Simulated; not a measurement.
1T (CdI2-type) ZrSe₂, treated with HSE06-D3(BJ) (PAW).

Rigid layers of the crystal as relaxed at this level are moved apart:

```json
[
 {"run": "1", "k mesh": "12×12×6", "layer repeat (Å)": "5.94", "energy against free layers (meV/Å²)": "-41.60", "gap on the mesh (eV)": "0.541"},
 {"run": "2", "k mesh": "12×12×6", "layer repeat (Å)": "6.14", "energy against free layers (meV/Å²)": "-40.43", "gap on the mesh (eV)": "0.776"},
 {"run": "3", "k mesh": "12×12×6", "layer repeat (Å)": "6.54", "energy against free layers (meV/Å²)": "-34.30", "gap on the mesh (eV)": "0.832"},
 {"run": "4", "k mesh": "12×12×6", "layer repeat (Å)": "7.14", "energy against free layers (meV/Å²)": "-23.82", "gap on the mesh (eV)": "0.901"},
 {"run": "5", "k mesh": "12×12×4", "layer repeat (Å)": "9.14", "energy against free layers (meV/Å²)": "-6.00", "gap on the mesh (eV)": "0.975"}
]
```

The lowest energy of these points lies at a layer repeat of 5.94 Å, that of the relaxed crystal. No shorter repeat was run.

Spin–orbit coupling is not included.

The program is a code for electronic structure.
